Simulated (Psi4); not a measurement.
# UBLYP/cc-pVTZ run of [CF2]+ (SMILES F[C+]F)

What is the energy change on altering one bond length of [CF2]+ at UBLYP/cc-pVTZ? 

The results are computed with Psi4 1.11.

1 further run of the same task is left out (it didn't finish).

## 1. Starting point

[CF2]+: 3 atoms, total charge +1, spin state doublet. SMILES: `F[C+]F`. Geometry: relaxed at PBE0-D4/def2-TZVP.

Bond lengths: F1–C2 1.214 Å, C2–F3 1.214 Å. Angles: F1–C2–F3 124.6°.

## 2. A single-point energy at UBLYP/cc-pVTZ

run.py reads:

```python
import psi4

psi4.set_memory('2200 MB')
psi4.set_num_threads(1)
psi4.core.set_output_file('run.log', False)

mol = psi4.geometry("""
1 2
F      0.379110     0.972980     0.316190
C      0.275710    -0.221360     0.127270
F     -0.654830    -0.751620    -0.443470
symmetry c1
""")

psi4.set_options({
    'reference': 'uks',
    'puream': True,
    'e_convergence': 1e-09,
    'd_convergence': 1e-08,
    'scf_type': 'pk',
    'dft_radial_points': 99,
    'dft_spherical_points': 590,
    'maxiter': 100,
})

result, w = psi4.energy("blyp/cc-pVTZ", return_wfn=True)
psi4.oeprop(w, "MULLIKEN_CHARGES", "QUADRUPOLE", "MAYER_INDICES", title="BLYP")
print(f'blyp/cc-pVTZ energy: {result:.10f} Eh')
```

Started as:

```bash
$ python run.py
```

run.log:

```text
[...]
  Running in c1 symmetry.
[...]
  Nuclear repulsion =   67.033256693421976
[...]
  Multiplicity = 2
[...]
  Nalpha       = 12
  Nbeta        = 11
[...]
    Number of basis functions: 90
[...]
   @UKS iter   1:  -237.35711441615445    3.89123e-01   2.29845e-03 DIIS/ADIIS
[...]
   @UKS iter  11:  -237.36903677963582   -4.66116e-12   5.05764e-09 DIIS
[...]
   @S^2 Observed:                7.521547369E-01
[...]
    Orbital Energies [Eh]
    ---------------------
    Alpha Occupied:
       1A    -24.755404     2A    -24.755403     3A    -10.532264
       4A     -1.630250     5A     -1.575406     6A     -0.995750
       7A     -0.932890     8A     -0.879590     9A     -0.876370
      10A     -0.789976    11A     -0.773875    12A     -0.623084
    Alpha Virtual:
      13A     -0.470881    14A     -0.206695    15A     -0.127979
      16A     -0.034196    17A     -0.032201    18A     -0.020547
      19A      0.047686    20A      0.272879    21A      0.285223
      22A      0.291551    23A      0.337204    24A      0.373675
      25A      0.465737    26A      0.480299    27A      0.485479
[...]
  @UKS Final Energy:  -237.36903677963582
   => Energetics <=
    Nuclear Repulsion Energy =             67.0332566934219756
    One-Electron Energy =                -452.6861213785953169
    Two-Electron Energy =                 174.1923786486284484
    DFT Exchange-Correlation Energy =     -25.9085507430909665
    Empirical Dispersion Energy =           0.0000000000000000
    VV10 Nonlocal Energy =                  0.0000000000000000
    Total Energy =                       -237.3690367796358203
[...]
 Multipole Moments:
 ------------------------------------------------------------------------------------
     Multipole            Electronic (a.u.)      Nuclear  (a.u.)        Total (a.u.)
 ------------------------------------------------------------------------------------
 L = 1.  Multiply by 2.5417464519 to convert [e a0] to [Debye]
 Dipole X            :          0.0753501            0.2057569            0.2811070
 Dipole Y            :         -0.0553259           -0.1510640           -0.2063899
 Dipole Z            :         -0.0000000           -0.0000000           -0.0000000
 Magnitude           :                                                    0.3487376
 L = 2.  Multiply by 1.3450342976 to convert [e a0^2] to [Debye ang]
 Quadrupole XX       :        -37.9545743           29.3239648           -8.6306095
 Quadrupole XY       :        -32.3398439           32.9826245            0.6427805
[...]
  Mulliken Charges: (a.u.)
   Center  Symbol    Alpha    Beta     Spin     Total
       1     F     4.44274  4.35113  0.09161  0.20613
       2     C     3.11451  2.29774  0.81677  0.58775
       3     F     4.44274  4.35113  0.09161  0.20613
   Total alpha = 12.00000, Total beta = 11.00000, Total charge =  1.00000
  Mayer Bond Indices:
  Total Bond Index:
  Irrep: 1 Size: 3 x 3
[...]
```

The script printed:

```text
blyp/cc-pVTZ energy: -237.3690367796 Eh
```

It took 27 s on 1 thread of Intel Xeon at 2.50GHz (Skylake/Cascade Lake), shared host; peak memory 0.73 GiB.

## 3. The distorted shape at the same level

cf2.in reads:

```
memory 2200 mb

molecule {
  1 2
  F      1.123558     1.397197     0.772792
  C      1.020158     0.202857     0.583872
  F     -0.654830    -0.751620    -0.443470
  symmetry c1
}

set reference uks
set puream true
set e_convergence 1e-09
set d_convergence 1e-08
set scf_type pk
set dft_radial_points 99
set dft_spherical_points 590
set maxiter 100

e, wfn = energy("blyp/cc-pVTZ", return_wfn=True)
print_variables()
```

Started as:

```bash
$ psi4 cf2.in cf2.out -n 1
```

cf2.out:

```text
[...]
  Running in c1 symmetry.
[...]
  Nuclear repulsion =   50.713379128269082
[...]
  Multiplicity = 2
[...]
  Nalpha       = 12
  Nbeta        = 11
[...]
    Number of basis functions: 90
[...]
   @UKS iter   1:  -237.17530957056002    2.27697e-02   3.63153e-03 DIIS/ADIIS
[...]
   @UKS iter  16:  -237.24854555220736   -2.52953e-12   8.50858e-09 DIIS
[...]
   @S^2 Observed:                7.542871120E-01
[...]
    Orbital Energies [Eh]
    ---------------------
    Alpha Occupied:
       1A    -24.810266     2A    -24.647796     3A    -10.518756
       4A     -1.640009     5A     -1.366373     6A     -1.009617
       7A     -0.874050     8A     -0.873168     9A     -0.763048
      10A     -0.703264    11A     -0.648318    12A     -0.647987
    Alpha Virtual:
      13A     -0.502528    14A     -0.486796    15A     -0.190305
      16A     -0.013836    17A     -0.012745    18A      0.008356
      19A      0.056383    20A      0.259567    21A      0.275424
      22A      0.295860    23A      0.353180    24A      0.385286
      25A      0.427990    26A      0.476308    27A      0.489238
[...]
  @UKS Final Energy:  -237.24854555220736
   => Energetics <=
    Nuclear Repulsion Energy =             50.7133791282690822
    One-Electron Energy =                -421.3264852995918659
    Two-Electron Energy =                 159.0470850489280110
    DFT Exchange-Correlation Energy =     -25.6825244298125988
    Empirical Dispersion Energy =           0.0000000000000000
    VV10 Nonlocal Energy =                  0.0000000000000000
    Total Energy =                       -237.2485455522073607
[...]
 Multipole Moments:
 ------------------------------------------------------------------------------------
     Multipole            Electronic (a.u.)      Nuclear  (a.u.)        Total (a.u.)
 ------------------------------------------------------------------------------------
 L = 1.  Multiply by 2.5417464519 to convert [e a0] to [Debye]
 Dipole X            :          0.5214300            0.4032747            0.9247047
 Dipole Y            :          0.5219330           -0.0545637            0.4673693
 Dipole Z            :         -0.0000000           -0.0000000           -0.0000000
 Magnitude           :                                                    1.0361046
[...]
```

It took 31 s on 1 thread of Intel Xeon at 2.50GHz (Skylake/Cascade Lake), shared host; peak memory 0.7 GiB.

## 4. Summary of results

At UBLYP/cc-pVTZ:

| quantity | value |
| --- | --- |
| first shape: total energy | -237.36904 Eh |
| first shape: HOMO energy (highest over α and β) | -16.95 eV |
| first shape: LUMO energy (lowest over α and β) | -14.47 eV |
| first shape: ⟨S²⟩ | 0.752 |
| distorted shape: total energy | -237.24855 Eh |
| distorted shape: HOMO energy (highest over α and β) | -16.91 eV |
| distorted shape: LUMO energy (lowest over α and β) | -15.92 eV |
| distorted shape: ⟨S²⟩ | 0.754 |
| energy change with the C2–F3 bond stretched from 1.214 to 2.185 Å | 3.279 eV |

With the C2–F3 bond stretched from 1.214 to 2.185 Å the energy rises by 3.28 eV (316 kJ/mol). The first shape isn't relaxed at this level, so the change isn't measured from a minimum.
